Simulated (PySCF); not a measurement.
# CClF (SMILES F[C]Cl): NEVPT2(4,4)/STO-6G

Aim: the energy change on altering one bond length of CClF at NEVPT2(4,4)/STO-6G, from 2 runs. Input form: a Python script.

Program for the calculation: PySCF 2.14.0.

18 further runs of the same task are left out: 6 that didn't finish, 12 set aside as unsound or not needed.

**1. Starting point**

CClF has 3 atoms, charge 0, and is taken as a triplet. SMILES: `F[C]Cl`. The coordinates come from a GFN2-xTB relaxation.

Bond lengths: F1–C2 1.332 Å, C2–Cl3 1.644 Å. Angles: F1–C2–Cl3 123.8°.

**2. The energy at NEVPT2(4,4)/STO-6G**

Contents of input.py:

```python
# F[C]Cl
import numpy
from pyscf import gto, scf, mp, mcscf, mrpt

mol = gto.Mole()
mol.atom = 'F -0.998630 0.639490 -0.473520; C -0.216580 -0.392190 -0.160770; Cl 1.215200 -0.247300 0.634290'
mol.charge = 0
mol.spin = 2
mol.verbose = 4
mol.max_memory = 1860
mol.basis = 'sto-6g'
mol.build()

mf = mol.ROHF()
mf.conv_tol = 1e-10
mf.kernel()
if not mf.converged:
    mf = mf.newton().run(mf.mo_coeff, mf.mo_occ)

pt = mp.MP2(scf.addons.convert_to_uhf(mf)).run()
noons, natorbs = mcscf.addons.make_natural_orbitals(pt)
print('natural occupations', numpy.round(noons[:40], 4))
cas = mcscf.CASSCF(mf, 4, 4)
cas.fix_spin_(ss=2.0)
cas.natorb = True
cas.kernel(natorbs)
e_pt2 = mrpt.NEVPT(cas).kernel()
e_final = cas.e_tot + e_pt2
print('E = %.10f Eh' % e_final)
```

Command:

```bash
$ OMP_NUM_THREADS=1 python input.py
```

The log of the run:

```text
PySCF version 2.14.0

[INPUT] num. atoms = 3
[INPUT] num. electrons = 32
[INPUT] charge = 0
[INPUT] spin (= nelec alpha-beta = 2S) = 2
[INPUT] symmetry False subgroup None
[INPUT] Mole.unit = angstrom
[INPUT] Symbol           X                Y                Z      unit          X                Y                Z       unit  Magmom
[INPUT]  1 F     -0.998630000000   0.639490000000  -0.473520000000 AA   -1.887137199774   1.208460959398  -0.894823114504 Bohr   0.0
[INPUT]  2 C     -0.216580000000  -0.392190000000  -0.160770000000 AA   -0.409276884058  -0.741131688793  -0.303811269046 Bohr   0.0
[INPUT]  3 Cl     1.215200000000  -0.247300000000   0.634290000000 AA    2.296395186571  -0.467329270605   1.198634383550 Bohr   0.0

nuclear repulsion = 85.0755005712929
number of shells = 11
number of NR pGTOs = 114
number of NR cGTOs = 19
basis = sto-6g
ecp = {}

[... 41 lines left out ...]
converged SCF energy = -594.602310425296
[... 32 lines left out ...]
sorting_mo_energy = False
[... 36 lines left out ...]
1-step CASSCF converged in  11 macro (151 JK  38 micro) steps
[... 2 lines left out ...]
Natural orbital (expansion on meta-Lowdin AOs) in CAS space
[... 2 lines left out ...]
0 F 2s           0.01678  -0.02452  -0.00000   0.24181
0 F 2px          0.49566   0.01743  -0.12271   0.36100
[... 15 lines of this table left out ...]
2 Cl 3pz         0.04603   0.11782   0.19239  -0.03774
<CAS-nat-orb|mo-hf>  15     10       0.72811166
<CAS-nat-orb|mo-hf>  15     11      -0.40997978
<CAS-nat-orb|mo-hf>  16     16       0.99989680
<CAS-nat-orb|mo-hf>  17     17      -0.99993234
<CAS-nat-orb|mo-hf>  18     18      -0.46368682
<CAS-nat-orb|mo-hf>  18     19       0.88586963
CASSCF energy = -594.624507022683
CASCI E = -594.624507022683  E(CI) = -5.44879930826858  S^2 = 2.0000000

******** <class 'pyscf.mrpt.nevpt2.NEVPT'> ********
NEVPT2 (3e+1e, 4o), ncore = 14, nvir = 1
root = 0
Natural occ [1.97395015 1.00023364 1.         0.02581622]
Natural orbital (expansion on meta-Lowdin AOs) in CAS space
               #1        #2        #3        #4
0 F 1s           0.00144   0.00049   0.00000  -0.00263
0 F 2s           0.01678  -0.02452   0.00000   0.24181
0 F 2px          0.49566   0.01743  -0.12271   0.36100
[... 15 lines of this table left out ...]
2 Cl 3pz         0.04603   0.11782   0.19239  -0.03774
<CAS-nat-orb|mo-hf>  15     10       0.72811166
<CAS-nat-orb|mo-hf>  15     11      -0.40997978
<CAS-nat-orb|mo-hf>  16     16       0.99989680
<CAS-nat-orb|mo-hf>  17     17      -0.99993234
<CAS-nat-orb|mo-hf>  18     18      -0.46368682
<CAS-nat-orb|mo-hf>  18     19       0.88586963
Sr    (-1)',   E = -0.00031961387213
Si    (+1)',   E = -0.01013776151272
Sijrs (0)  ,   E = -0.00726274536125
Sijr  (+1) ,   E = -0.00728635481642
Srsi  (-1) ,   E = -0.00040899367790
Srs   (-2) ,   E = -0.00024401212089
Sij   (+2) ,   E = -0.00282124607025
Sir   (0)' ,   E = -0.00722555237704
Nevpt2 Energy = -0.035706279808606
E = -594.6602133025 Eh
```

Run time: 1.7 s. Hardware: 1 thread of Arm Neoverse V1, shared host; peak memory 0.12 GiB.

**3. The distorted shape**

Contents of job.py:

```python
import numpy
from pyscf import gto, scf, mp, mcscf, mrpt

mol = gto.M(
    atom='''
F     -3.660534     3.547925    -1.604022
C     -0.409277    -0.741132    -0.303811
Cl     2.296395    -0.467329     1.198634
''',
    max_memory=1860,
    unit='bohr',
    spin=2,
    verbose=3,
    basis='sto-6g',
)

myscf = scf.ROHF(mol)
myscf.conv_tol = 1e-10
myscf.kernel()
if not myscf.converged:
    myscf = myscf.newton().run(myscf.mo_coeff, myscf.mo_occ)

pt = mp.MP2(scf.addons.convert_to_uhf(myscf)).run()
noons, natorbs = mcscf.addons.make_natural_orbitals(pt)
print('natural occupations', numpy.round(noons[:40], 4))
cas = mcscf.CASSCF(myscf, 4, 4)
cas.fix_spin_(ss=2.0)
cas.natorb = True
cas.kernel(natorbs)
e_pt2 = mrpt.NEVPT(cas).kernel()
energy = cas.e_tot + e_pt2
print('E(%s) = %.9f' % ('NEVPT2', energy))
```

Command:

```bash
$ OMP_NUM_THREADS=1 python job.py
```

The log of the run:

```text
converged SCF energy = -594.502662119079
E(UMP2) = -594.539217618871  E_corr = -0.0365554997925495
E(SCS-UMP2) = -594.541140656303  E_corr = -0.0384785372241855
natural occupations [2.     2.     2.     2.     2.     2.     2.     2.     2.     2.
 1.9996 1.9969 1.9906 1.9887 1.9825 1.0028 1.     0.0208 0.0182]
CASSCF energy = -594.522670403946
CASCI E = -594.522670403946  E(CI) = -4.45017804046620  S^2 = 2.0000000
Sr    (-1)',   E = -0.00079321419898
Si    (+1)',   E = -0.00016725768567
Sijrs (0)  ,   E = -0.00823401025061
Sijr  (+1) ,   E = -0.01063760798117
Srsi  (-1) ,   E = -0.00016903062126
Srs   (-2) ,   E = -0.00138218160041
Sij   (+2) ,   E = -0.00222482893672
Sir   (0)' ,   E = -0.00130759533773
Nevpt2 Energy = -0.024915726612559
E(NEVPT2) = -594.547586131
```

Run time: 1.7 s. Hardware: 1 thread of Arm Neoverse V1, shared host; peak memory 0.12 GiB.

**4. Results**

At NEVPT2(4,4)/STO-6G:

| quantity | value |
| --- | --- |
| first shape: total energy | -594.66021 Eh |
| first shape: dipole moment (Hartree–Fock density) | 0.90 D |
| distorted shape: total energy | -594.54759 Eh |
| distorted shape: dipole moment (Hartree–Fock density) | 0.23 D |
| energy change with the F1–C2 bond stretched from 1.332 to 2.930 Å | 3.065 eV |

**Reading.** With the F1–C2 bond stretched from 1.332 to 2.930 Å the energy rises by 3.06 eV (296 kJ/mol). The first shape isn't relaxed at this level, so the change isn't measured from a minimum. The minimal basis adds a large error of its own. Mulliken charges (first shape) of the mean-field density run from -0.11 on F1 to +0.18 on C2. Mulliken charges (distorted shape) of the mean-field density run from -0.11 on Cl3 to +0.11 on C2.
